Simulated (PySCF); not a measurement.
C3H8, charge -1, doublet, at the geometry of the source list (a state made from the parent by changing its charge; the spin is typed, not shown lowest) (in this run its highest filled SCF level lies above zero, so its values depend strongly on the basis, on diffuse functions most of all). Base run: PySCF with CAMB3LYP/def2-SV(P).

Input for PySCF:
```python
from pyscf import gto, scf, dft

mol = gto.M(
    atom='''
C     1.128400    0.516300   -0.318600
C     0.131900   -0.606000   -0.059600
C    -1.227000   -0.063700    0.363100
H     2.092700    0.113400   -0.619200
H     0.768500    1.170700   -1.109600
H     1.271200    1.113900    0.579100
H     0.520000   -1.262000    0.723100
H     0.017200   -1.205200   -0.965900
H    -1.926600   -0.876300    0.544100
H    -1.136900    0.521000    1.276100
H    -1.639600    0.577700   -0.412600
''',
    basis='def2-sv(p)',
    charge=-1,
    spin=1,
    verbose=4,
)

mf = dft.UKS(mol)
mf.xc = 'camb3lyp'
mf.kernel()
mf.analyze()
```

Variants of this job, named by their change:

| change | ΔE vs base (µEh) | fitting functions |
|---|---|---|
| base | 0.0 | - |
| auxbasis = default (with mf = mf.density_fit()) | -50.6 | 369 |
| auxbasis = even-tempered beta=2.0 | -234 | 419 |
| auxbasis = cc-pvdz-jkfit | -337 | 394 |
| auxbasis = def2-universal-jfit | -116 | 235 |
| auxbasis = def2-universal-jkfit | -50.6 | 369 |
| auxbasis = even-tempered beta=3.0 | -1634 | 274 |
| auxbasis = def2-tzvp-ri | -499 | 348 |
| auxbasis = cc-pvtz-jkfit | -166 | 477 |
| auxbasis = cc-pvtz-ri | -333 | 483 |

A fitting set is made for a task (jfit for Coulomb, jkfit for Coulomb and exchange, ri for correlation) and for a family of orbital bases.

Open shells are given as the SCF converged; they aren't shown to be the lowest states, and a large step between rows can be another state.
